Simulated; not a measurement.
The input (input.yaml):

```yaml
crystal:
  periodic: [false, false, false]
  atoms:
    - { symbol: H, position_ang: [-0.2111, -0.0445, -0.1121] }
    - { symbol: Si, position_ang: [1.4347, 0.237, 0.7415] }
    - { symbol: C, position_ang: [-1.4361, -0.2392, -0.7423] }
    - { symbol: H, position_ang: [1.3154, 1.5387, 1.3785] }
    - { symbol: H, position_ang: [1.5775, -0.856, 1.6898] }
    - { symbol: H, position_ang: [2.4241, 0.2073, -0.3235] }
    - { symbol: H, position_ang: [-1.5242, -1.3, -0.9083] }
    - { symbol: H, position_ang: [-1.3975, 0.3206, -1.6617] }
    - { symbol: H, position_ang: [-2.1829, 0.1361, -0.062] }
magnetization:
  spin_polarized: true
  initial_magnetization: 1
basis:
  gaussian: { orbitals: def2-mTZVP }
hamiltonian:
  xc: revpbe
  dispersion: d4
relax:
  f_tol: 0.15
  max_steps: 25
  restrain:
    - { distance: [0, 2], at: 1.07, k: 30.0 }
    - { distance: [1, 0], at: 2.72, k: 30.0 }
output:
  orbitals: {}
```

Launched with:

```bash
$ dft run input.yaml --threads 2 --pin off --max-ram 3072MiB --backend cpu --events-out ev --progress --plain --runs-dir out
```

Hardware: 2 threads of Arm Neoverse V1, on a shared host.

Roughly how long does this run take, and how much memory?

10 s, with a peak of 0.12 GiB, for 7 ionic steps.
